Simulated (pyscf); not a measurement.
H₃C–Zn–CH₃ (SMILES [CH3][Zn][CH3]) + H₂ (SMILES [H][H]) → CH₄ (SMILES C) + H₃C–ZnH (SMILES [CH3][ZnH]), a four-centre exchange (singlet surface; C–Zn, H–H broken, C–H, H–Zn formed). Single points on ωB97X-D3(BJ)/def2-SVP structures (PySCF, gas phase). Energies in kcal/mol from the separated reactants.

Small-basis levels: PySCF, no dispersion term, spherical d functions. 

Q: Quick MP2/6-31G*+LANL2DZ single points give ΔE‡ = 52.9 kcal/mol and ΔE = -7.1 kcal/mol. What does ωB97M-D3(BJ)/def2-TZVP give, and how far is the quick result from it?

A: ωB97M-D3(BJ)/def2-TZVP gives ΔE‡ = 41.6 kcal/mol and ΔE = -10.7 kcal/mol. MP2/6-31G*+LANL2DZ lies 11.3 kcal/mol over it in the barrier and 3.6 kcal/mol over it in the reaction energy, so on this step it does not hold to within 3.0 kcal/mol. ωB97M-D3(BJ)/def2-TZVP has limits of its own. At the saddle there is also a short H–Zn contact that neither side keeps. One saddle was located; it need not be the lowest between these sides. In the def2 sets elements up to Kr have no core potential.
